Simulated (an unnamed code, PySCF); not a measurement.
Wanted: the gas-phase enthalpy of formation of COC[SiH2][SiH3] at 298 K. Reaction (SMILES): COC[SiH2][SiH3] + C (CH4) + O (H2O) + [SiH4] (SiH4) → 2 CO (CH4O) [methanol] + C[SiH3] + [SiH3][SiH3]; bond separation energy.

Structures are relaxed separately at B3LYP-D3(BJ)/def2-TZVP in the unnamed code, one conformer each, not searched for the lowest. Valence correlation only, unless marked. Open shells are spin-unrestricted. Spin-orbit coupling is left out. Non-relativistic. Basis-set limits of correlation are two-point, X^-3; Hartree-Fock from the larger set. The bracket is a focal-point correction in the basis named. Thermal terms are rigid-rotor harmonic-oscillator values from B3LYP-D3(BJ) frequencies (unnamed code or PySCF) at 298.15 K and 1 atm. 1 Eh = 627.5095 kcal/mol. PBE is always shown; the other two functionals were drawn at random. The atomisation route leaves out scalar relativity and anharmonic zero-point terms, the atoms' spin-orbit terms, and in the frozen-core level the core correlation. Atomic data: G2/97 table in ASE, which holds older values for B and Si.

Tabulated enthalpies of formation of the partners: C (CH4) -17.8 kcal/mol, ATcT 1.112; CO (CH4O) -48.0 kcal/mol, ATcT 1.112; C[SiH3] -7.0 kcal/mol, G2/97 table; O (H2O) -57.8 kcal/mol, ATcT 1.112; [SiH3][SiH3] 19.1 kcal/mol, G2/97 table; [SiH4] (SiH4) 8.2 kcal/mol, G2/97 table. G2/97 and CRC values are older and not checked against later work.

| level | computed ΔH of the reaction (kcal/mol) | ΔHf by atomisation and measured atoms (kcal/mol) |
|---|---|---|
| PBE/def2-TZVPD (unnamed code) | 2.5 | -23.8 |
| r2SCAN-D4/def2-TZVPD (unnamed code + dftd4) | 3.9 | -23.4 |
| wB97X-V/def2-TZVPD (unnamed code) | 3.5 | -30.4 |
| RI-MP2/CBS(cc-pV(T+d)Z,cc-pV(Q+d)Z)+[CCSD(T)-MP2]/cc-pV(T+d)Z (unnamed code) | 4.3 | -26.2 |

Question: Derive ΔHf from the reaction at each level, and compare how far the levels part by the two routes.

Answer: 
The partners sum to -16.5 kcal/mol (products minus other reactants), so ΔHf = (-16.5 - ΔH):
- PBE/def2-TZVPD: -19.0
- r2SCAN-D4/def2-TZVPD: -20.4
- wB97X-V/def2-TZVPD: -20.0
- RI-MP2/CBS(cc-pV(T+d)Z,cc-pV(Q+d)Z)+[CCSD(T)-MP2]/cc-pV(T+d)Z: -20.8
All levels span 1.8 kcal/mol by the reaction and 7.0 by atomisation; without PBE they span 0.8 and 7.0. The target has no sound value in the tables used.
